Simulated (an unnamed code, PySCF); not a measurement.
Reaction (SMILES): O=C=S [sulfanylidenemethanone] + 4 [H][H] (H2) → C (CH4) + O (H2O) + S (H2S)
Structures are relaxed separately at B3LYP-D3(BJ)/def2-TZVP in the unnamed code.

Wanted: energy of full hydrogenation (enthalpy at 298 K, with B3LYP-D3(BJ) rigid-rotor harmonic-oscillator terms from PySCF), in kcal/mol. Cores are frozen in the correlated levels unless marked. No spin-orbit coupling. Non-relativistic. CBS marks a two-point X^-3 extrapolation of the correlation energy; Hartree-Fock from the larger set.

From measured enthalpies of formation at 298 K: -47.4 kcal/mol (O=C=S -33.1, G2/97 table; [H][H] (H2) 0.0, ATcT 1.112; C (CH4) -17.8, ATcT 1.112; O (H2O) -57.8, ATcT 1.112; S (H2S) -4.9, G2/97 table). It holds spin-orbit effects, which the calculations lack, and core correlation, which the frozen-core levels lack. This is an older compilation, not checked against later work.

```json
[
 {"level": "HF/aug-cc-pV(D+d)Z", "program": "unnamed code", "energy of full hydrogenation (kcal/mol)": "-61.1", "error against measurement": "-13.7"},
 {"level": "M06-L-D4/def2-TZVPD", "program": "PySCF + dftd4", "energy of full hydrogenation (kcal/mol)": "-41.6", "error against measurement": "5.8"},
 {"level": "PBE0/STO-3G", "program": "unnamed code", "energy of full hydrogenation (kcal/mol)": "-28.7", "error against measurement": "18.7"},
 {"level": "r2SCANh/def2-TZVPD", "program": "unnamed code", "energy of full hydrogenation (kcal/mol)": "-44.4", "error against measurement": "3.0"},
 {"level": "B2GP-PLYP/def2-TZVPD", "program": "unnamed code", "energy of full hydrogenation (kcal/mol)": "-42.2", "error against measurement": "5.2"},
 {"level": "RPA@PBE/cc-pV(Q+d)Z", "program": "unnamed code", "energy of full hydrogenation (kcal/mol)": "-41.4", "error against measurement": "6.0"},
 {"level": "MP2/STO-3G", "program": "unnamed code", "energy of full hydrogenation (kcal/mol)": "3.5", "error against measurement": "50.9"},
 {"level": "MP2/6-31G", "program": "unnamed code", "energy of full hydrogenation (kcal/mol)": "-23.4", "error against measurement": "24.0"},
 {"level": "CCSD(T)/aug-cc-pV(D+d)Z", "program": "unnamed code", "energy of full hydrogenation (kcal/mol)": "-50.8", "error against measurement": "-3.4"},
 {"level": "CCSD(T)/CBS(cc-pV(T+d)Z,cc-pV(Q+d)Z)", "program": "unnamed code", "energy of full hydrogenation (kcal/mol)": "-47.9", "error against measurement": "-0.5"}
]
```
